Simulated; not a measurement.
C2H2OS. Total charge 0; spin multiplicity 1. The bonds changed during the relaxation, so this is another structure than the one it started from.

```xyz
6

S    -0.679    1.367    0.726
C    -0.017    0.020   -0.114
C     0.982   -0.243   -1.019
O    -0.431   -1.162   -0.181
H    -1.748    0.679    1.168
H     1.893   -0.660   -0.581
```

Task: What are the harmonic wavenumbers in cm⁻¹ at PBE0-D4/def2-TZVP (finite differences of forces, unscaled)? (Best estimate.)

Result: the program gave: 268, 332, 366, 426, 623, 773, 868, 931, 1410, 1574, 2694, 3133.

Task: Is this a minimum?

Result: Yes, all 12 modes are real.

Task: Give the ideal-gas thermochemistry at 298.15 K and 1 bar (rigid rotor, harmonic oscillator; point group C1, symmetry number 1).

Result: Zero-point energy 80.1 kJ/mol; H(298) − E = 94.9 kJ/mol; entropy 289.3 J/(mol·K), of which translation 162.6, rotation 102.6, vibration 24.2; G(298) − E = 8.6 kJ/mol.

Task: And at 400, 500, 600, 800 and 1000 K?

Result: 
```csv
T (K),H − E (kJ/mol),S (J/mol/K),G − E (kJ/mol)
400,102.7,311.9,-22.0
500,111.4,331.1,-54.2
600,120.7,348.1,-88.2
800,140.9,377.2,-160.8
1000,162.7,401.4,-238.7
```

Wall times of runs on this molecule (6 atoms): PBE0-D4/def2-TZVP relaxation, 25 s; PBE0-D4/def2-TZVP vibrational analysis, 47 s. They ran on 2 threads of Arm Neoverse V2. The hosts were shared with other jobs. The program was a development build.
